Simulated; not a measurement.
Born–Oppenheimer molecular dynamics of H₂O₂Si (5 atoms, charge 0, multiplicity 1). It starts at the highest image of a converged band. Of that band: Neighbouring images differ by up to 1.7 eV, so the band resolves the path poorly. A vibrational analysis at the climbing image gives one clearly imaginary mode, 1381i cm⁻¹: a first-order saddle point.

These are results of RKS B3LYP/def2-SVP, not measurements.

```yaml
ensemble: NVE (velocity Verlet)
time_step: 0.5 fs
steps_asked: 200
starting_velocities_drawn_for: 300 K
seed: 12435
```

Frames 2.5 fs apart, positions in Å.

Velocities at 15.0 fs (Å/ps):

```
O 1.98 -2.97 2.84
Si 7.38 2.00 -0.59
O -4.43 5.42 -3.34
H -2.54 -13.37 0.91
H -164.19 -81.24 23.47
```

```xyz
5
Properties=species:S:1:pos:R:3 time_fs=15.0 energy_less_start_eV=-1.830 T=5014
O -1.405 -0.257 -0.130
Si 0.214 -0.302 0.276
O 1.303 0.637 -0.209
H -1.423 0.300 -0.917
H 0.790 -1.589 1.149
5
Properties=species:S:1:pos:R:3 time_fs=17.5 energy_less_start_eV=-1.880 T=5142
O -1.398 -0.265 -0.122
Si 0.233 -0.300 0.276
O 1.293 0.652 -0.218
H -1.444 0.278 -0.925
H 0.348 -1.736 1.174
5
Properties=species:S:1:pos:R:3 time_fs=20.0 energy_less_start_eV=-1.575 T=4357
O -1.386 -0.273 -0.114
Si 0.248 -0.305 0.279
O 1.286 0.670 -0.228
H -1.494 0.269 -0.931
H -0.097 -1.748 1.130
5
Properties=species:S:1:pos:R:3 time_fs=22.5 energy_less_start_eV=-1.086 T=3099
O -1.371 -0.278 -0.110
Si 0.256 -0.316 0.285
O 1.283 0.689 -0.239
H -1.565 0.255 -0.904
H -0.454 -1.640 1.039
5
Properties=species:S:1:pos:R:3 time_fs=25.0 energy_less_start_eV=-0.563 T=1750
O -1.354 -0.280 -0.111
Si 0.258 -0.331 0.293
O 1.281 0.707 -0.248
H -1.657 0.251 -0.863
H -0.662 -1.469 0.948
5
Properties=species:S:1:pos:R:3 time_fs=27.5 energy_less_start_eV=-0.214 T=854
O -1.340 -0.277 -0.118
Si 0.257 -0.346 0.300
O 1.279 0.720 -0.254
H -1.766 0.265 -0.824
H -0.714 -1.320 0.916
5
Properties=species:S:1:pos:R:3 time_fs=30.0 energy_less_start_eV=-0.373 T=1265
O -1.332 -0.268 -0.133
Si 0.257 -0.357 0.305
O 1.274 0.726 -0.257
H -1.864 0.275 -0.763
H -0.644 -1.268 0.995
5
Properties=species:S:1:pos:R:3 time_fs=32.5 energy_less_start_eV=-1.058 T=3023
O -1.330 -0.254 -0.155
Si 0.257 -0.362 0.306
O 1.264 0.723 -0.254
H -1.927 0.277 -0.683
H -0.476 -1.326 1.195
5
Properties=species:S:1:pos:R:3 time_fs=35.0 energy_less_start_eV=-1.499 T=4160
O -1.331 -0.241 -0.178
Si 0.256 -0.360 0.304
O 1.253 0.712 -0.246
H -1.972 0.304 -0.626
H -0.196 -1.420 1.442
5
Properties=species:S:1:pos:R:3 time_fs=37.5 energy_less_start_eV=-1.490 T=4140
O -1.331 -0.231 -0.199
Si 0.250 -0.357 0.302
O 1.241 0.695 -0.235
H -1.996 0.359 -0.595
H 0.173 -1.461 1.624
5
Properties=species:S:1:pos:R:3 time_fs=40.0 energy_less_start_eV=-1.357 T=3798
O -1.329 -0.225 -0.217
Si 0.240 -0.352 0.301
O 1.231 0.675 -0.222
H -1.966 0.410 -0.562
H 0.563 -1.409 1.673
5
Properties=species:S:1:pos:R:3 time_fs=42.5 energy_less_start_eV=-1.256 T=3538
O -1.326 -0.225 -0.231
Si 0.227 -0.348 0.305
O 1.224 0.655 -0.209
H -1.902 0.470 -0.530
H 0.898 -1.271 1.577
```

Of the whole run (100 fs, mean temperature of the second half 2787 K): The conserved energy stayed within 0.5 meV per atom of its start (net change -0.5 meV per atom), so the integration is sound. The system heated up, since it started high on the potential surface and ran downhill. A run of 0.1 ps of so small a system gives no equilibrium averages. The orbitals stay closed-shell, which can raise the energy where a bond breaks towards radicals; this wasn't checked here.

Run time: 3.1 min on 1 thread of Arm Neoverse V2 (shared host), peak memory 0.098 GiB.
